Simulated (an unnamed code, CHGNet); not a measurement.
HgI (I4/mmm, No. 139): properties by level of theory

| level (code) | lattice constant a (Å) | lattice parameter c (Å) |
|---|---|---|
| CHGNet 0.3.0 | 5.348 | 12.304 |
| LDA (unnamed code) | 4.698 | 11.570 |
| PBE-D3(BJ) (unnamed code) | 4.865 | 11.777 |

The unnamed code's density-functional and Hartree–Fock values are scalar-relativistic unless marked +SOC, with PAW data made under PBE.

Computed values are for the static lattice.

The unnamed code is a program for electronic structure.
